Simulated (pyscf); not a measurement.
PySCF, gas phase, ωB97X-D3(BJ)/def2-SVP geometries.

Task: Estimate by transition-state theory the rate constant of H₂N–Hf(NH₂)(NH₂)–NH₂ (SMILES [NH2][Hf]([NH2])([NH2])[NH2]) + H• (SMILES [H]) -> [HN–Hf(NH₂)(NH₂)–NH₂]• (SMILES [NH][Hf]([NH2])([NH2])[NH2]) + H₂ (SMILES [H][H]) (doublet surface; H–N broken, H–H formed) at 600 K, with ωB97M-D3(BJ)/def2-TZVP energies (ideal gas, 1 atm, RRHO with modes under 100 cm⁻¹ raised to 100, one conformer, R ln 2 for chiral ones without a mode under 150 cm⁻¹; no tunnelling).

Result: The electronic barrier is 16.1 kcal/mol and the thermal terms add +10.4, so ΔG‡ = 26.5 kcal/mol. With k_BT/h = 1.25e+13 s⁻¹ and RT = 1.192 kcal/mol, and a volume of 8.18e-20 cm³ per molecule at 1 atm, k = 2.4e-16 cm³ molecule⁻¹ s⁻¹. Wigner's tunnelling factor for 1248i cm⁻¹ would be 1.37. A shift of 1 kcal/mol in the barrier changes k by a factor 2.3. This is the saddle that the search found; another between the same sides may lie lower. The angle at the transferred H is 167°. Open-shell species with a d-block atom are single-reference here; other states, and whether the spin sits on metal or ligand, were not checked. Elements past Kr carry the def2 core potentials, without spin-orbit coupling.
